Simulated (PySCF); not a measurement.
Homolysis of single bonds, series NC-X. All species are isolated molecules in the gas phase. Strings in code marks are SMILES.

A: whole molecule (`C=CC#N`)
B: radical fragment (`[BH2]`)
C: whole molecule (`CSC#N`)
D: radical fragment (`C([CH2])#N`)
E: radical fragment (`[C]#N`)
F: radical fragment (`[CH3]`)

Problem. Rank these by dipole moment (lowest first), as PBE-D3(BJ)/def2-TZVP run with PySCF gives it.

Solution. F (0.00 D), B (0.51 D), E (1.13 D), D (3.39 D), A (3.90 D), C (4.24 D)
